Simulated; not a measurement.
The molecule ClO, multiplicity 2 (the spin of the measured ground state).

D_e counts from the fitted minimum to each atom's lowest state at the same level, without counterpoise.

The values were computed with an electronic-structure code (Gaussian basis) for Hartree–Fock, density functionals and correlated methods. Values without a source in brackets are computed.

Estimate the bond energy D_e that SVWN5/def2-TZVPP returns for this input.

4.50 eV

The program is an electronic-structure code.
